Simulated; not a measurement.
`F[C@@H]1C=C[C@H]1F` + H₂ → `FC1C=CC1` + H–F  (hydrogenolysis of a C–F bond)

Calculated with an electronic-structure code (gas phase, PBE0-D4/def2-TZVP geometries, no zero-point term in ΔE). CBS: MP2 limit from def2 TZ/QZ plus the TZ coupled-cluster correction, frozen cores. This one scheme is used for every species. Functionals use def2-TZVPP. B3LYP here is the variant with VWN-RPA as its local correlation; programs differ in this. HSE06 is defined as in plane-wave codes.

| level | ΔE (kJ/mol) | difference from CCSD(T)/CBS |
| --- | --- | --- |
| LDA (SPW92) | -77.5 | 15.3 |
| PBE-D4 | -78.6 | 14.2 |
| revPBE-D4 | -77.8 | 15.0 |
| BLYP-D4 | -73.7 | 19.1 |
| r2SCAN-D4 | -76.7 | 16.1 |
| B97M-V | -79.5 | 13.3 |
| PBE0-D4 | -85.7 | 7.1 |
| B3LYP-D4 | -79.8 | 13.0 |
| r2SCANh-D4 | -79.8 | 13.0 |
| r2SCAN0-D4 | -84.0 | 8.8 |
| HSE06-D4 | -85.7 | 7.1 |
| BHLYP-D4 | -84.4 | 8.4 |
| ωB97X-V | -78.1 | 14.7 |
| ωB97M-V | -81.0 | 11.8 |
| B2PLYP | -85.4 | 7.4 |
| PBE-QIDH | -91.8 | 1.0 |
| PBE | -79.6 | 13.2 |
| revPBE | -80.5 | 12.3 |
| BLYP | -75.9 | 16.9 |
| r2SCAN | -77.0 | 15.8 |
| PBE0 | -86.6 | 6.2 |
| B3LYP | -81.4 | 11.4 |
| r2SCANh | -80.1 | 12.7 |
| HSE06 | -86.6 | 6.2 |
| BHLYP | -85.6 | 7.2 |
| CAM-B3LYP | -80.1 | 12.7 |
| RPA@PBE/def2-TZVPP | -82.6 | 10.2 |
| HF/def2-SVP | -82.1 | 10.7 |
| MP2/def2-SVP | -83.5 | 9.3 |
| CCSD/def2-SVP | -81.8 | 11.0 |
| CCSD(T)/def2-SVP | -78.8 | 14.0 |
| HF/def2-TZVPP | -86.9 | 5.9 |
| MP2/def2-TZVPP | -95.2 | -2.4 |
| SCS-MP2/def2-TZVPP | -90.9 | 1.9 |
| CCSD/def2-TZVPP | -91.9 | 0.9 |
| HF/def2-QZVPP | -87.4 | 5.4 |
| SCS-MP2/def2-QZVPP | -93.3 | -0.5 |
| HF/CBS(def2) | -87.4 | 5.4 |
| MP2/CBS(def2) | -98.7 | -5.9 |
| CCSD/CBS(def2) | -95.4 | -2.6 |
| CCSD(T)/CBS | -92.8 | 0 |

(1) What do rigid-rotor, harmonic-oscillator terms from PBE0-D4/def2-TZVP frequencies (298.15 K, 1 bar) make of the CCSD(T)/CBS value? (Best estimate.)

Largest T1 diagnostic among the species: 0.011.

Results:

(1) The calculation gave: ΔZPE = +17.9 kJ/mol, ΔH = -76.7 kJ/mol, ΔS = 30 J/(mol·K), ΔG = -85.6 kJ/mol.

From PBE to PBE0 (25 % exact exchange), in def2-TZVPP and without D4, ΔE moves by −6.9 kJ/mol. Leaving LDA and LC-ωPBE aside and taking each functional with its dispersion term where it has one, the values spread over 18.1 kJ/mol, from PBE-QIDH to BLYP-D4.

CCSD(T)/CBS has its own doubt, a few kJ/mol and more with outer-core shells, so smaller differences from it don't rank the levels.

Wall times of runs on species here (2 to 10 atoms): CCSD(T)/def2-QZVPP single point (2 runs), 0.15 to 0.75 s each on 2 threads; PBE0-D4/def2-TZVPP single point (4 runs), 0.05 to 3.7 s each on 2 to 4 threads; r2SCAN-D4/def2-TZVPP single point (4 runs), 0.2 to 6.5 s each on 2 to 4 threads; wB97X-V/def2-TZVPP single point (4 runs), 0.15 to 9.5 s each on 2 to 4 threads; HSE06-D4/def2-TZVPP single point, 4.7 s on 2 threads; CCSD(T)/def2-TZVPP single point (4 runs), 0.1 s to 1.9 min each on 2 to 4 threads. The processor was Intel Xeon Platinum 8488C (where recorded). Some hosts were shared with other jobs. The program was a development build.
